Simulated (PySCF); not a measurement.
# HNSi, singlet: reading a ladder of total energies

Geometry: a PBE0/def2-TZVP stationary point for this spin, not checked as a minimum.

```xyz
3

Si    0.0000    0.0000   -1.3636
N     0.0000    0.0000    0.1820
H     0.0000    0.0000    1.1816
```

Basis 6-31G; PySCF 2.14.0. Correlated methods freeze the noble-gas cores, which leaves 10 electrons in 18 orbitals. R marks a restricted (for open shells ROHF) determinant.

Full CI isn't at hand for all of this; RCCSDT(Q) serves as the reference, and is uncertain by about the last step of the cluster series.

| level | total energy (hartree) |
| --- | --- |
| RHF | -343.867913 |
| RMP2 | -344.042704 |
| RCCSD | -344.046787 |
| RCCSD(T) | -344.054842 |
| RCCSDT | -344.055329 |
| RCCSDT(Q) | -344.056313 |

Problem. What is the correlation energy at RCCSDT(Q), and what share of it do RMP2 and RCCSD(T) recover?

Solution. E(corr) = -344.056313 − (-343.867913) = -0.188400 hartree = -5.127 eV. RMP2: -0.174791 / -0.188400 = 92.78 %. RCCSD(T): -0.186929 / -0.188400 = 99.22 %.

Problem. By how many kcal/mol does RCCSD(T) miss RCCSDT(Q) (1 hartree = 627.509 kcal/mol), and which steps make up the rest?

Solution. -344.054842 − (-344.056313) = 0.001471 hartree = 0.92 kcal/mol. Steps: RCCSDT − RCCSD(T) = -0.31, RCCSDT(Q) − RCCSDT = -0.62 kcal/mol. Differences between like states or geometries often cancel part of this.

Run times: 37 timed runs behind this (inputs of 3 atoms) took 0.22 to 13 s of wall time each (median 1.8 s), on one thread of Arm Neoverse V1. For example: CCSD(T)/6-31G (5 runs), 0.28 to 0.5 s each; CCSDT(Q)/6-31G, 2.5 s; CCSDT/6-31G (4 runs), 6.5 to 13 s each. The times give a sense of scale, and aren't a controlled comparison. The hosts were shared with other jobs, which can slow a run.
